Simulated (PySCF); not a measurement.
Structure problem from calculated spectra and properties.

Formula: C5H8.

| Property | Result |
| --- | --- |
| 13C NMR | chemical shifts (computed TMS as zero) by class: 136.4 (1 C), 116.7 (1 C), 25.1 (1 C), 17.7 (1 C), 14.0 (1 C) ppm [GIAO PBE0/pcSseg-1] |
| Couplings | largest of the computed one-bond spin–spin couplings (means over like bonds): 13C–1H +233.1, 13C–1H +169.4, 13C–1H +134.8 (×3), 13C–1H +130.1 (×3), 13C–13C +67.3, 13C–13C +59.2, 13C–13C +44.3, 13C–13C +12.5 Hz [B3LYP/pcJ-1, spin–dipole term left out] |
| Triplet | lowest triplet excitation (Tamm–Dancoff): 4.20 eV [TDA B3LYP/def2-SVPD] |
| UV, strongest line | among the 8 lowest singlet transitions: S3 at 6.32 eV (196 nm, f = 0.101) [TDDFT B3LYP/def2-SVPD] |
| Polarisability | 59.5 au [B3LYP/def2-SVPD] |
| Rotational structure | rotational constants A, B, C: 9.798, 3.755, 3.051 GHz [GFN2-xTB] |

The electronic properties come from PySCF, for the isolated species, density fitting. Levels stand in brackets. Isolated species at its GFN2-xTB geometry, gas phase. Each NMR value is the plain mean over a class of atoms that symmetry, rotation or inversion makes alike.

Q: Give a SMILES that accounts for the data.

A: Numbering: `[CH3:1][C:2]1=[CH:3][C@@H:4]1[CH3:5]`. Its formula, C5H8, gives 2 degrees of unsaturation: 1 ring and 1 π bond in the structure found. 5 carbons fall into 5 classes; from least to most shielded: fully substituted alkene carbon [C2] (136.4 ppm), alkene CH carbon [C3] (116.7 ppm), methyl carbon [C5] (25.1 ppm), allylic carbon [C4] (17.7 ppm), allylic carbon [C1] (14.0 ppm). The couplings run between: +233.1 Hz, alkene CH carbon [C3] and its hydrogen; +169.4 Hz, allylic carbon [C4] and its hydrogen; +134.8 Hz, allylic carbon [C1] and its hydrogen (with 2 like pairs); +130.1 Hz, methyl carbon [C5] and its hydrogen (with 2 like pairs); +67.3 Hz, fully substituted alkene carbon [C2] and alkene CH carbon [C3]; +59.2 Hz, allylic carbon [C1] and fully substituted alkene carbon [C2]; +44.3 Hz, allylic carbon [C4] and methyl carbon [C5]; +12.5 Hz, alkene CH carbon [C3] and allylic carbon [C4]. The optimised geometry has point group C1 and is an asymmetric top. Structure: `CC1=C[C@@H]1C`. Computed isomers that give other values at the same levels: `C#CCCC` (13C chemical shifts (computed TMS as zero) by class: 89.2 (1 C), 74.2 (1 C), 28.6 (1 C), 23.6 (1 C), 17.1 (1 C) ppm); `C=CCC=C` (13C chemical shifts (computed TMS as zero) by class: 146.9 (2 C), 122.0 (2 C), 47.2 (1 C) ppm); `C=C/C=C/C` (13C chemical shifts (computed TMS as zero) by class: 145.7 (1 C), 140.3 (1 C), 139.2 (1 C), 121.4 (1 C), 22.5 (1 C) ppm). The assignments are read from this structure; whether some other isomer fits the data as well wasn't checked. The mirror image fits equally.

Wall time of the runs with 13 atoms in the input: PBE0/pcSseg-1 NMR shielding (4 runs), 9.5 to 12 s each; TDDFT B3LYP/def2-SVPD, 24 s; B3LYP/pcJ-1 indirect spin-spin coupling, 34 s. They ran on one thread (processor not recorded). Each time covers all that its run computed.
